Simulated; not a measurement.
Relaxation of C3H7FS (12 atoms, charge 0, multiplicity 1), to a largest force component of 0.02 eV/Å in at most 40 steps.

Level of theory: RKS PBE0-D4/STO-3G.

```xyz
12
Properties=species:S:1:pos:R:3:forces:R:3
C -1.215 1.334 -0.171 -1.43 2.72 -0.13
S -0.784 0.404 1.263 -0.88 -0.33 1.57
C 0.772 -0.243 0.648 2.37 0.23 2.28
C 0.693 -1.404 -0.287 -5.20 -2.52 0.24
F 1.488 0.730 -0.004 0.96 1.68 -0.83
H -0.525 2.175 -0.388 0.21 -0.62 -0.05
H -1.353 0.743 -1.057 0.00 -0.56 -0.90
H -2.185 1.879 0.012 0.76 -0.91 0.00
H 1.408 -0.534 1.566 -1.06 -0.02 -0.72
H 0.098 -1.117 -1.175 0.46 -0.08 0.06
H 0.064 -2.238 0.210 1.41 1.26 -0.88
H 1.617 -1.784 -0.581 2.41 -0.84 -0.65
```

Where does it end, and by what steps?

The forces met the threshold. Limits of this set-up: minimal basis. After 7 steps the energy has fallen by 0.515 eV; H6 moved furthest, 0.46 Å.

```json
{"step": "0", "energy less start (eV)": "0.0000", "largest force component (eV/Å)": "5.195", "accepted": "yes"}
{"step": "1", "energy less start (eV)": "-0.4698", "largest force component (eV/Å)": "0.642", "accepted": "yes"}
{"step": "2", "energy less start (eV)": "-0.5051", "largest force component (eV/Å)": "0.258", "accepted": "yes"}
{"step": "3", "energy less start (eV)": "-0.5107", "largest force component (eV/Å)": "0.104", "accepted": "yes"}
{"step": "4", "energy less start (eV)": "-0.5116", "largest force component (eV/Å)": "0.072", "accepted": "yes"}
{"step": "5", "energy less start (eV)": "-0.5143", "largest force component (eV/Å)": "0.063", "accepted": "yes"}
{"step": "6", "energy less start (eV)": "-0.5149", "largest force component (eV/Å)": "0.030", "accepted": "yes"}
{"step": "7", "energy less start (eV)": "-0.5151", "largest force component (eV/Å)": "0.007", "accepted": "yes"}
```

```xyz
12
Properties=species:S:1:pos:R:3
C -1.282 1.270 -0.199
S -0.720 0.524 1.352
C 0.852 -0.198 0.728
C 0.644 -1.321 -0.337
F 1.703 0.787 0.212
H -0.472 1.828 -0.688
H -1.673 0.532 -0.913
H -2.090 1.975 0.033
H 1.323 -0.662 1.628
H 0.167 -0.922 -1.241
H 0.011 -2.116 0.076
H 1.614 -1.752 -0.619
```

Whether the end is a true minimum wasn't checked by a vibrational analysis.

The run took 17 s on 1 thread of Arm Neoverse V1, with other jobs on the host, peak memory 0.12 GiB.
